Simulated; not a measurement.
Program: an electronic-structure code.

Input file:

```yaml
crystal:
  periodic: [false, false, false]
  atoms:
    - { symbol: "N", position_ang: [0.084189, -0.011663, -2.212374] }
    - { symbol: H, position_ang: [-0.408324, 0.842719, -2.469287] }
    - { symbol: H, position_ang: [0.914003, -0.047146, -2.802855] }
    - { symbol: H, position_ang: [-0.51045, -0.782062, -2.514665] }
    - { symbol: C, position_ang: [-0.537026, 0.107981, 2.059992] }
    - { symbol: C, position_ang: [0.512717, -0.109111, 1.26955] }
    - { symbol: H, position_ang: [-0.457754, 0.088642, 3.151925] }
    - { symbol: H, position_ang: [-1.529824, 0.316263, 1.647564] }
    - { symbol: H, position_ang: [0.432012, -0.08928, 0.174076] }
    - { symbol: H, position_ang: [1.500456, -0.316345, 1.696174] }
basis:
  gaussian: { orbitals: def2-SVP }
hamiltonian:
  xc: pbe0
md:
  timestep: 1.0
  n_steps: 25
  ensemble: nve
  temperature: 100.0
  initial_velocities: maxwell_boltzmann
  seed: 474846
  masses: [{ species: "N", mass: 0.0 }]
scf:
  lower_state_search: "off"
```

Command:

```bash
$ dft run input.yaml --threads 1 --pin off --max-ram 2048MiB --backend cpu --events-out ev --progress --plain --runs-dir out
```

Question: What does the program answer?

Answer: The program refused the input.

```
Error: invalid value for `md.masses[].mass`: must be finite and > 0; got 0 u
```

Cost: the PBE0/def2-SVP dynamics run behind this (10 atoms in its input) lasted 0.02 s of wall time on one thread of Arm Neoverse V2. The host was shared with other jobs. The program was a development build.
